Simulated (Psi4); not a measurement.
# SiNH3Cl (SMILES [NH][SiH2]Cl): U-r2SCAN/6-311+G(d,p), part 2 of 2

Psi4 1.11. Earlier steps stand in the parts before.

## Step 3: The singlet cation: a single-point energy at r2SCAN/6-311+G(d,p)

Input file calc.inp:

```
memory 1600 MB

molecule molecule1 {
  1 1
  N
  Si 1 r2
  Cl 2 r3 1 a3
  H 1 r4 2 a4 3 d4
  H 2 r5 1 a5 4 d5
  H 2 r6 5 a6 1 d6

  r2 = 1.739361
  r3 = 2.04282
  a3 = 109.19233
  r4 = 1.023417
  a4 = 112.35578
  d4 = -179.99727
  r5 = 1.48478
  a5 = 110.17831
  d5 = -61.55358
  r6 = 1.484768
  a6 = 111.23878
  d6 = -122.48492
  symmetry c1
}

set basis 6-311+G**
set puream true
set e_convergence 1e-09
set d_convergence 1e-08
set scf_type pk
set dft_radial_points 99
set dft_spherical_points 590

energy_value, wavefunction = energy('r2scan', return_wfn=True)
```

Started as:

```
$ psi4 calc.inp calc.out -n 1
```

calc.out:

```text
Psi4 1.11 release

   => Loading Basis Set <=

    Name: 6-311+G**
    Role: ORBITAL
    Keyword: BASIS

         ---------------------------------------------------------
                                   SCF
                              RKS Reference
                        1 Threads,   1525 MiB Core
         ---------------------------------------------------------

  ==> Geometry <==

    Molecular point group: c1
    Full point group: C1

    Geometry (in Angstrom), charge = 1, multiplicity = 1:

       Center              X                  Y                   Z               Mass
    ------------   -----------------  -----------------  -----------------  -----------------
         N           -0.000001204637     0.814941501663    -1.714529905553    14.003074004430
         SI          -0.000001204637     0.814941501663     0.024831094447    27.976926534650
         CL          -0.000001204637    -1.114339351441     0.696388197190    34.968852682000
         H            0.000043893561     1.761438338124    -2.103793431233     1.007825032230
         H            1.225414921485     1.478729631845     0.536995408385     1.007825032230
         H           -1.225366839352     1.478829660642     0.536951771095     1.007825032230

  Running in c1 symmetry.

  Rotational constants: A =      0.67067  B =      0.13712  C =      0.11870 [cm^-1]
  Rotational constants: A =  20106.31975  B =   4110.89238  C =   3558.54173 [MHz]
  Nuclear repulsion =  140.520305930052530

  Charge       = 1
  Multiplicity = 1
  Electrons    = 40
  Nalpha       = 20
  Nbeta        = 20

  ==> Algorithm <==

  SCF Algorithm Type is PK.
  DIIS enabled.
  MOM disabled.
  Fractional occupation disabled.
  Guess Type is SAD.
  Energy threshold   = 1.00e-09
  Density threshold  = 1.00e-08
  Integral threshold = 1.00e-12

  ==> Primary Basis <==

  Basis Set: 6-311+G**
    Blend: 6-311+G**
    Number of shells: 50
    Number of basis functions: 100
    Number of Cartesian functions: 103
    Spherical Harmonics?: true
    Max angular momentum: 2

  ==> DFT Potential <==

   => LibXC <=

    Version 7.1.2

   => Composite Functional: R2SCAN <=

    r2SCAN Meta-GGA XC Functional  (0.1021/acs.jpclett.0c02405)

    Deriv               =              1
    GGA                 =           TRUE
    Meta                =           TRUE

    Exchange Hybrid     =          FALSE
    MP2 Hybrid          =          FALSE

   => Exchange Functionals <=

    1.0000   XC_MGGA_X_R2SCAN

   => Correlation Functionals <=

    1.0000   XC_MGGA_C_R2SCAN

   => LibXC Density Thresholds  <==

    XC_MGGA_C_R2SCAN:  1.00E-15
    XC_MGGA_X_R2SCAN:  1.00E-11

   => Molecular Quadrature <=

    Radial Scheme          =       TREUTLER
    Pruning Scheme         =           NONE
    Nuclear Scheme         =       TREUTLER

    Blocking Scheme        =         OCTREE
    BS radius alpha        =              1
    Pruning alpha          =              1
    Radial Points          =             99
    Spherical Points       =            590
    Total Points           =         337907
    Total Blocks           =           2479
    Max Points             =            256
    Max Functions          =             98
    Weights Tolerance      =       1.00E-15

  ==> Integral Setup <==

  Using in-core PK algorithm.
   Calculation information:
      Number of atoms:                   6
      Number of AO shells:              50
      Number of primitives:             88
      Number of atomic orbitals:       103
      Number of basis functions:       100

      Integral cutoff                 1.00e-12
      Number of threads:                 1

  Performing in-core PK
  Using 25507550 doubles for integral storage.
  We computed 706710 shell quartets total.
  Whereas there are 813450 unique shell quartets.

  ==> DiskJK: Disk-Based J/K Matrices <==

    J tasked:                  Yes
    K tasked:                   No
    wK tasked:                  No
    Memory [MiB]:              762
    Schwarz Cutoff:          1E-12

  Cached 20.0% of DFT collocation blocks in 0.361 [GiB].

  Minimum eigenvalue in the overlap matrix is 2.0691282626E-03.
  Reciprocal condition number of the overlap matrix is 2.9498736632E-04.
    Using symmetric orthogonalization.

  ==> Pre-Iterations <==

  SCF Guess: Superposition of Atomic Densities via on-the-fly atomic UHF (no occupation information).

   -------------------------
    Irrep   Nso     Nmo
   -------------------------
     A        100     100
   -------------------------
    Total     100     100
   -------------------------

  ==> Iterations <==

                        Total Energy        Delta E     RMS |[F,P]|

   @RKS iter SAD:  -805.77392431213627   -8.05774e+02   0.00000e+00
   @RKS iter   1:  -804.72334563809068    1.05058e+00   1.18413e-02 DIIS/ADIIS
   @RKS iter   2:  -797.03702007627930    7.68633e+00   2.63949e-02 DIIS/ADIIS
   @RKS iter   3:  -805.37524902971666   -8.33823e+00   8.02040e-03 DIIS/ADIIS
   @RKS iter   4:  -805.66167658033419   -2.86428e-01   3.52290e-03 DIIS/ADIIS
   @RKS iter   5:  -805.36567141858927    2.96005e-01   7.08192e-03 DIIS/ADIIS
   @RKS iter   6:  -805.71597508237539   -3.50304e-01   2.73258e-03 DIIS/ADIIS
   @RKS iter   7:  -805.59698331173490    1.18992e-01   4.86094e-03 DIIS/ADIIS
   @RKS iter   8:  -805.65267043333301   -5.56871e-02   4.00912e-03 DIIS/ADIIS
   @RKS iter   9:  -805.75544843382670   -1.02778e-01   1.27122e-03 DIIS/ADIIS
   @RKS iter  10:  -805.70390041747362    5.15480e-02   3.01708e-03 DIIS/ADIIS
   @RKS iter  11:  -805.72856639733664   -2.46660e-02   2.36219e-03 DIIS/ADIIS
   @RKS iter  12:  -805.76924608858030   -4.06797e-02   4.33075e-05 DIIS
   @RKS iter  13:  -805.76925018973930   -4.10116e-06   4.01029e-05 DIIS
   @RKS iter  14:  -805.76926331930963   -1.31296e-05   2.09206e-06 DIIS
   @RKS iter  15:  -805.76926327881449    4.04951e-08   2.96997e-06 DIIS
   @RKS iter  16:  -805.76926334922803   -7.04135e-08   9.04101e-07 DIIS
   @RKS iter  17:  -805.76926335064877   -1.42074e-09   8.17692e-07 DIIS
   @RKS iter  18:  -805.76926335593578   -5.28701e-09   8.35574e-08 DIIS
   @RKS iter  19:  -805.76926335599012   -5.43423e-11   6.98265e-09 DIIS
  Energy and wave function converged.

  ==> Post-Iterations <==

   Electrons on quadrature grid:
      Ntotal   =   39.9999995661 ; deviation = -4.339e-07

    Orbital Energies [Eh]
    ---------------------

    Doubly Occupied:

       1A   -101.447621     2A    -66.118893     3A    -14.494549
       4A     -9.606151     5A     -7.350330     6A     -7.345944
       7A     -7.342764     8A     -5.504392     9A     -3.846826
      10A     -3.845997    11A     -3.845061    12A     -1.082099
      13A     -1.021468    14A     -0.767059    15A     -0.680465
      16A     -0.625813    17A     -0.606638    18A     -0.541366
      19A     -0.525706    20A     -0.524414

    Virtual:

      21A     -0.510589    22A     -0.228149    23A     -0.216689
      24A     -0.175715    25A     -0.149776    26A     -0.134715
      27A     -0.088968    28A     -0.080369    29A     -0.066945
      30A     -0.036908    31A     -0.027811    32A     -0.023943
      33A     -0.015396    34A      0.002569    35A      0.013463
      36A      0.026377    37A      0.040762    38A      0.060341
      39A      0.088733    40A      0.097600    41A      0.131951
      42A      0.220069    43A      0.223403    44A      0.235289
      45A      0.245111    46A      0.264707    47A      0.334832
      48A      0.340119    49A      0.364528    50A      0.425597
      51A      0.466050    52A      0.542276    53A      0.563906
      54A      0.596134    55A      0.610388    56A      0.615729
      57A      0.626976    58A      0.635782    59A      0.665957
      60A      0.722554    61A      0.733843    62A      0.874336
      63A      0.985504    64A      1.005331    65A      1.023357
      66A      1.053136    67A      1.136949    68A      1.141703
      69A      1.188239    70A      1.195418    71A      1.372161
      72A      1.391446    73A      1.701473    74A      1.707669
      75A      1.803041    76A      1.871854    77A      2.074736
      78A      2.081016    79A      2.105503    80A      2.111318
      81A      2.241179    82A      2.274375    83A      2.412963
      84A      2.441466    85A      2.455728    86A      2.752013
      87A      3.563031    88A      3.655331    89A      4.165887
      90A      5.392263    91A      9.490403    92A     11.104011
      93A     11.139517    94A     11.177999    95A     25.902069
      96A     25.935535    97A     26.280756    98A     35.148828
      99A    141.052374   100A    215.755535

    Final Occupation by Irrep:
              A
    DOCC [    20 ]
    NA   [    20 ]
    NB   [    20 ]

  @RKS Final Energy:  -805.76926335599012

   => Energetics <=

    Nuclear Repulsion Energy =            140.5203059300525297
    One-Electron Energy =               -1382.2041391688608201
    Two-Electron Energy =                 492.6545433193930990
    DFT Exchange-Correlation Energy =     -56.7399734365748500
    Empirical Dispersion Energy =           0.0000000000000000
    VV10 Nonlocal Energy =                  0.0000000000000000
    Total Energy =                       -805.7692633559901196

Computation Completed

Properties will be evaluated at   0.000000,   0.000000,   0.000000 [a0]

Properties computed using the SCF density matrix

 Multipole Moments:

 ------------------------------------------------------------------------------------
     Multipole            Electronic (a.u.)      Nuclear  (a.u.)        Total (a.u.)
 ------------------------------------------------------------------------------------

 L = 1.  Multiply by 2.5417464519 to convert [e a0] to [Debye]
 Dipole X            :         -0.0000467            0.0000873            0.0000406
 Dipole Y            :         -3.2353629            5.4594191            2.2240563
 Dipole Z            :          1.1900159           -1.5974250           -0.4074091
 Magnitude           :                                                    2.2610636

 ------------------------------------------------------------------------------------

	total time  =         30 seconds =       0.50 minutes

    Psi4 run time: 0:00:30.30
```

Run time: 31 s. Hardware: 1 thread of Intel Xeon 6975P-C (Granite Rapids), shared host; peak memory 0.79 GiB.

## Step 4: What came out

This closing draws on all 2 parts.

At U-r2SCAN/6-311+G**:

| quantity | value |
| --- | --- |
| doublet SiNH3Cl: total energy | -806.18503 Eh |
| doublet SiNH3Cl: dipole moment | 2.88 D |
| doublet SiNH3Cl: HOMO energy (highest over α and β) | -7.31 eV |
| doublet SiNH3Cl: LUMO energy (lowest over α and β) | -4.70 eV |
| doublet SiNH3Cl: ⟨S²⟩ | 0.755 |
| doublet SiNH3Cl: largest force on an atom | 0.207 eV/Å |
| singlet cation: total energy | -805.76926 Eh |
| singlet cation: HOMO energy | -14.27 eV |
| singlet cation: LUMO energy | -13.89 eV |
| singlet cation: HOMO–LUMO gap | 0.38 eV |
| vertical ionisation energy (to the singlet cation) | 11.314 eV |

What this shows: The vertical ionisation energy comes to 11.31 eV (1092 kJ/mol). Only the singlet of the ionised species was computed; a triplet could lie lower.
